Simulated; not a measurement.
Input:
A basis named .json is the Basis Set Exchange file of that set.

Input:
```yaml
crystal:
  periodic: [false, false, false]
  atoms:
    - {symbol: N, position_ang: [-0.00000000, 0.00000000, 0.00000000]}
    - {symbol: H, position_ang: [0.01428541, 0.96188359, -0.35397200]}
    - {symbol: H, position_ang: [0.83339821, -0.49769460, -0.32934452]}
    - {symbol: H, position_ang: [-0.84032710, -0.47735428, -0.34161902]}
    - {symbol: H, position_ang: [-0.00735652, 0.01316529, 1.02493554]}
basis:
  gaussian:
    orbitals: def2-QZVPP.json
total_charge: 1
magnetization: {spin_polarized: false}
correlation: {method: ccsd_t, electrons: outside_noble_gas}
```

Q: What final total energy does it print?

A: -56.83258 Eh (CCSD(T)/def2-QZVPP). The basis has 177 functions.
